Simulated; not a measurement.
Related cells compared by their volume per atom.

Cell A: Si (Cmcm), 12 atoms in the cell; this is the open-framework allotrope Si24, in its primitive cell, k-point mesh 10×10×4 on the run's own vectors.
```yaml
crystal:
  lattice:
    - [-3.85173, 0.00000, 0.00000]
    - [1.92587, -5.37583, 0.00000]
    - [0.00000, 0.00000, 12.74929]
  atoms:
    - { symbol: Si, position: [0.75720, 0.51439, 0.55469] }
    - { symbol: Si, position: [0.24280, 0.48561, 0.05469] }
    - { symbol: Si, position: [0.75720, 0.51439, 0.94531] }
    - { symbol: Si, position: [0.24280, 0.48561, 0.44531] }
    - { symbol: Si, position: [0.42869, 0.85739, 0.34277] }
    - { symbol: Si, position: [0.57131, 0.14261, 0.84277] }
    - { symbol: Si, position: [0.42869, 0.85739, 0.15723] }
    - { symbol: Si, position: [0.57131, 0.14261, 0.65723] }
    - { symbol: Si, position: [0.97145, 0.94291, 0.59051] }
    - { symbol: Si, position: [0.02855, 0.05709, 0.09051] }
    - { symbol: Si, position: [0.97145, 0.94291, 0.90949] }
    - { symbol: Si, position: [0.02855, 0.05709, 0.40949] }
```

Cell B: Si (Fd-3m), 34 atoms in the cell; this is the type-II clathrate framework Si136 with empty cages, in its primitive cell, k-point mesh 4×4×4 on the run's own vectors.
```xyz
34
Lattice="0.0000 7.3718 7.3718 7.3718 0.0000 7.3718 7.3718 7.3718 0.0000" Properties=species:S:1:pos:R:3 pbc="T T T"
Si    11.0576    11.0576    11.0576
Si     7.3718     7.3718     7.3718
Si    12.4148    12.4148    12.4148
Si     6.0146     6.0146     6.0146
Si    12.4148     9.7005     9.7005
Si     8.7289     8.7289     6.0146
Si     9.7005    12.4148     9.7005
Si     6.0146     8.7289     8.7289
Si     9.7005     9.7005    12.4148
Si     8.7289     6.0146     8.7289
Si     7.4388    10.2100    11.9053
Si    11.9053     7.4388    10.2100
Si    10.2100    11.9053     7.4388
Si    10.9906     6.5241     8.2194
Si     6.5241     8.2194    10.9906
Si     8.2194    10.9906     6.5241
Si    14.6765    11.9053    11.9053
Si    10.2100    14.6765    10.2100
Si    11.9053    10.2100     7.4388
Si    10.9906     8.2194     6.5241
Si     6.5241     6.5241     3.7529
Si     8.2194     3.7529     8.2194
Si     7.4388    11.9053    10.2100
Si    11.9053    14.6765    11.9053
Si    10.2100    10.2100    14.6765
Si     3.7529     6.5241     6.5241
Si     8.2194     8.2194     3.7529
Si     6.5241    10.9906     8.2194
Si    14.6765    10.2100    10.2100
Si    10.2100     7.4388    11.9053
Si    11.9053    11.9053    14.6765
Si     3.7529     8.2194     8.2194
Si     8.2194     6.5241    10.9906
Si     6.5241     3.7529     6.5241
```

Plane-wave PAW calculations with the program, its PAW set soft_1. Each column's cells are at rest at that level. The structures are the rest points that the relaxations reached, not proven lowest. Larger cells are relaxed from a start prepared with the learned potential CHGNet, on a coarser mesh till forces fall under 0.03 eV/Å, which some starts already meet. The meshes named are those of the closing points.

Values (Å³):

| cell | PBE | r2SCAN (own geometry) |
|---|---|---|
| A | 22.00 | 21.70 |
| B | 23.56 | 23.28 |

With PBE the value of B exceeds that of A by 1.56 Å³. With r2SCAN (own geometry) the value of B exceeds that of A by 1.58 Å³.
